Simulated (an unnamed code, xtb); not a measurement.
# C5H8O: which of two isomers lies lower

We compare I, `O=CCC1CC1`, a singlet, with II, `CC(C)C=C=O`, a singlet. Both are isolated molecules in the gas phase, relaxed with PBE0-D3(BJ)/def2-SVP; the shapes shown needn't be the lowest conformers.

I (Å):

```
atom    x (Å)    y (Å)    z (Å)
   C  -0.2265   1.1261   0.0285
   C   1.2623   0.9643   0.1775
   C   1.6226  -0.0253   1.2598
   C   2.9271   0.0942   1.9885
   C   1.6429   0.4114   2.6963
   O  -0.8032   2.1787  -0.0114
   H  -0.7943   0.1587  -0.0445
   H   1.6561   0.6127  -0.7950
   H   1.6963   1.9574   0.3709
   H   1.2702  -1.0464   1.0741
   H   3.4562  -0.8240   2.2561
   H   3.5841   0.9264   1.7199
   H   1.2812  -0.2849   3.4570
   H   1.4210   1.4613   2.9091
```

II (Å):

```yaml
atoms:
  - { symbol: C, position_ang: [-0.5703, 0.0736, 0.1972] }
  - { symbol: C, position_ang: [0.8419, 0.1883, 0.7670] }
  - { symbol: C, position_ang: [0.8190, 0.3857, 2.2776] }
  - { symbol: C, position_ang: [1.6155, 1.2804, 0.0584] }
  - { symbol: C, position_ang: [2.1385, 2.3346, 0.6494] }
  - { symbol: O, position_ang: [2.6089, 3.2650, 1.1679] }
  - { symbol: H, position_ang: [-1.1443, 0.9925, 0.3961] }
  - { symbol: H, position_ang: [-0.5533, -0.0810, -0.8926] }
  - { symbol: H, position_ang: [-1.1088, -0.7741, 0.6502] }
  - { symbol: H, position_ang: [1.3662, -0.7633, 0.5599] }
  - { symbol: H, position_ang: [0.3074, 1.3250, 2.5452] }
  - { symbol: H, position_ang: [1.8356, 0.4201, 2.6983] }
  - { symbol: H, position_ang: [0.2790, -0.4372, 2.7689] }
  - { symbol: H, position_ang: [1.7497, 1.2386, -1.0269] }
```

Runs give these differences E(II) − E(I): GFN2-xTB −36.6 kJ/mol; HF/STO-3G +0.1 kJ/mol (at GFN2-xTB geometries); r2SCAN-D4/def2-SVP −39.2 kJ/mol (at GFN2-xTB geometries).

Question: Estimate E(II) − E(I) at the level CCSD(T)/def2-SVP + ΔMP2/def2-TZVPP.

Answer: Calculated at CCSD(T)/def2-SVP + ΔMP2/def2-TZVPP: E(II) − E(I) = −39.0 kJ/mol, so structure II lies lower.

How the difference moves with the method:

```
                             level              geometry  E(II) − E(I) (kJ/mol)  departure from the last row (kJ/mol)  job, with rough time for the two
                          GFN2-xTB              GFN2-xTB                   −36.6                                  +2.4                      optimisation
                         HF/STO-3G              GFN2-xTB                    +0.1                                 +39.1              single point, 0.54 s
                r2SCAN-D4/def2-SVP              GFN2-xTB                   −39.2                                  −0.2               single point, 4.7 s
              PBE0-D3(BJ)/def2-SVP  PBE0-D3(BJ)/def2-SVP                   −28.2                                 +10.8                optimisation, 52 s
                       HF/def2-SVP  PBE0-D3(BJ)/def2-SVP                   −26.8                                 +12.2           part of the CCSD(T) run
                      MP2/def2-SVP  PBE0-D3(BJ)/def2-SVP                   −37.8                                  +1.2           part of the CCSD(T) run
                  CCSD(T)/def2-SVP  PBE0-D3(BJ)/def2-SVP                   −36.0                                  +3.0                      single point
CCSD(T)/def2-SVP + ΔMP2/def2-TZVPP  PBE0-D3(BJ)/def2-SVP                   −39.0                                                      single point, 61 s
```

As drawn, II has 1 C=C in place of 2 C–C. Structure I has a 3-membered ring, II no ring.

HF/STO-3G finds them nearly level. The largest departure from CCSD(T)/def2-SVP + ΔMP2/def2-TZVPP is that of HF/STO-3G, 39.1 kJ/mol. The last row adds to CCSD(T) the change of the MP2 difference between the two basis sets, here −3.0 kJ/mol.

With thermal terms from frequencies at re-optimised GFN2-xTB minima (ideal gas, soft modes damped towards free rotors, one conformer each, 298.15 K, 1 atm): on the last row, ΔE + ΔZPE = −40.5, ΔH = −38.3, ΔG = −41.5 kJ/mol.

The correlated steps freeze 6 core orbitals. Run with the unnamed code, xtb 6.7.1; the last row on 2 threads of Intel(R) Xeon(R) Processor @ 2.70GHz on a shared host.
